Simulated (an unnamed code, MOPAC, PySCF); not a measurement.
Complex: C2H4 (SMILES C=C) (first 6 atoms) with C2H2 (SMILES C#C); geometry from B3LYP-D3(BJ)/def2-TZVP.
(charge 0, multiplicity 1):
```xyz
10

C     -0.7172    -0.1881    -0.1177
C      0.6038    -0.0871    -0.1616
H     -1.3570     0.6850    -0.1639
H     -1.2126    -1.1480    -0.0357
H      1.2435    -0.9603    -0.1174
H      1.0992     0.8726    -0.2454
C      0.0642     0.1566     3.6156
C      0.1067     0.2554     4.8083
H      0.0266     0.0692     2.5545
H      0.1446     0.3427     5.8666
```

```json
[
 {"level": "PM7", "interaction energy (kJ/mol)": "-4.3", "minus MP2/CBS(aug-cc-pVDZ, aug-cc-pVTZ) + ΔCCSD(T)/aug-cc-pVDZ": "1.8", "cost": "-"},
 {"level": "HF/STO-3G (no counterpoise)", "interaction energy (kJ/mol)": "-1.6", "minus MP2/CBS(aug-cc-pVDZ, aug-cc-pVTZ) + ΔCCSD(T)/aug-cc-pVDZ": "4.5", "cost": "-"},
 {"level": "HF/6-31G*", "interaction energy (kJ/mol)": "-2.2", "minus MP2/CBS(aug-cc-pVDZ, aug-cc-pVTZ) + ΔCCSD(T)/aug-cc-pVDZ": "3.9", "cost": "-"},
 {"level": "HF/aug-cc-pVDZ", "interaction energy (kJ/mol)": "-1.1", "minus MP2/CBS(aug-cc-pVDZ, aug-cc-pVTZ) + ΔCCSD(T)/aug-cc-pVDZ": "5.0", "cost": "-"},
 {"level": "PBE-D3(BJ)/def2-TZVPPD", "interaction energy (kJ/mol)": "-7.6", "minus MP2/CBS(aug-cc-pVDZ, aug-cc-pVTZ) + ΔCCSD(T)/aug-cc-pVDZ": "-1.5", "cost": "×1"},
 {"level": "BLYP-D3(BJ)/def2-TZVPPD", "interaction energy (kJ/mol)": "-6.3", "minus MP2/CBS(aug-cc-pVDZ, aug-cc-pVTZ) + ΔCCSD(T)/aug-cc-pVDZ": "-0.2", "cost": "×1"},
 {"level": "revPBE/def2-TZVPPD", "interaction energy (kJ/mol)": "-1.2", "minus MP2/CBS(aug-cc-pVDZ, aug-cc-pVTZ) + ΔCCSD(T)/aug-cc-pVDZ": "4.9", "cost": "×0.9"},
 {"level": "B3LYP/3-21G (no counterpoise)", "interaction energy (kJ/mol)": "-9.6", "minus MP2/CBS(aug-cc-pVDZ, aug-cc-pVTZ) + ΔCCSD(T)/aug-cc-pVDZ": "-3.5", "cost": "-"},
 {"level": "PBE0/def2-TZVPPD", "interaction energy (kJ/mol)": "-4.7", "minus MP2/CBS(aug-cc-pVDZ, aug-cc-pVTZ) + ΔCCSD(T)/aug-cc-pVDZ": "1.4", "cost": "×1"},
 {"level": "PBE0-D4/def2-TZVPPD", "interaction energy (kJ/mol)": "-7.3", "minus MP2/CBS(aug-cc-pVDZ, aug-cc-pVTZ) + ΔCCSD(T)/aug-cc-pVDZ": "-1.2", "cost": "×1"},
 {"level": "BHLYP-D3(BJ)/def2-TZVPPD", "interaction energy (kJ/mol)": "-7.1", "minus MP2/CBS(aug-cc-pVDZ, aug-cc-pVTZ) + ΔCCSD(T)/aug-cc-pVDZ": "-1.0", "cost": "×1"},
 {"level": "B2PLYP-D4/def2-TZVPPD", "interaction energy (kJ/mol)": "-6.0", "minus MP2/CBS(aug-cc-pVDZ, aug-cc-pVTZ) + ΔCCSD(T)/aug-cc-pVDZ": "0.1", "cost": "×3"},
 {"level": "MP2/6-31G*", "interaction energy (kJ/mol)": "-4.5", "minus MP2/CBS(aug-cc-pVDZ, aug-cc-pVTZ) + ΔCCSD(T)/aug-cc-pVDZ": "1.6", "cost": "-"},
 {"level": "MP2/aug-cc-pVDZ", "interaction energy (kJ/mol)": "-5.6", "minus MP2/CBS(aug-cc-pVDZ, aug-cc-pVTZ) + ΔCCSD(T)/aug-cc-pVDZ": "0.5", "cost": "-"},
 {"level": "MP2/CBS(aug-cc-pVDZ, aug-cc-pVTZ)", "interaction energy (kJ/mol)": "-6.8", "minus MP2/CBS(aug-cc-pVDZ, aug-cc-pVTZ) + ΔCCSD(T)/aug-cc-pVDZ": "-0.7", "cost": "-"},
 {"level": "SCS-MP2/aug-cc-pVDZ", "interaction energy (kJ/mol)": "-4.1", "minus MP2/CBS(aug-cc-pVDZ, aug-cc-pVTZ) + ΔCCSD(T)/aug-cc-pVDZ": "2.0", "cost": "-"},
 {"level": "SCS-MP2/aug-cc-pVTZ", "interaction energy (kJ/mol)": "-5.0", "minus MP2/CBS(aug-cc-pVDZ, aug-cc-pVTZ) + ΔCCSD(T)/aug-cc-pVDZ": "1.1", "cost": "-"},
 {"level": "CCSD/aug-cc-pVDZ", "interaction energy (kJ/mol)": "-4.1", "minus MP2/CBS(aug-cc-pVDZ, aug-cc-pVTZ) + ΔCCSD(T)/aug-cc-pVDZ": "2.0", "cost": "-"},
 {"level": "CCSD(T)/aug-cc-pVDZ", "interaction energy (kJ/mol)": "-4.9", "minus MP2/CBS(aug-cc-pVDZ, aug-cc-pVTZ) + ΔCCSD(T)/aug-cc-pVDZ": "1.2", "cost": "×10"},
 {"level": "MP2/CBS(aug-cc-pVDZ, aug-cc-pVTZ) + ΔCCSD(T)/aug-cc-pVDZ", "interaction energy (kJ/mol)": "-6.1", "minus MP2/CBS(aug-cc-pVDZ, aug-cc-pVTZ) + ΔCCSD(T)/aug-cc-pVDZ": "0.0", "cost": "×10"}
]
```

 The comparison column counts from a level with limits of its own.

The rows run from -9.6 (B3LYP/3-21G (no counterpoise)) to -1.1 kJ/mol (HF/aug-cc-pVDZ). The dispersion term adds -2.6 in PBE0-D4.

Counterpoise-corrected where a basis set is named; no monomer relaxation. Rows marked so take none.

Cores are frozen in the correlated methods. CBS(a, b) extrapolates the correlation energy as X⁻³ and adds the Hartree–Fock energy of set b. Rows in 3-21G, 6-31G*, STO-3G carry no dispersion term and start afresh at each structure (6-31G* with six Cartesian d functions). MP2/6-31G* freezes PySCF's default core. The state that PM7 reach isn't checked; PM7 holds dispersion and hydrogen-bond terms.

Programs: the unnamed code with Gaussian orbitals; MOPAC for PM7 (differences of heats of formation); PySCF for 3-21G rows, 6-31G* rows, STO-3G rows, the dispersion terms. Each number belongs to the level named beside it.

Costs are rough ratios of core time to PBE/def2-TZVPPD (about 6 s over the structures, on one shared machine); a dash marks a level with no comparable run of its own.
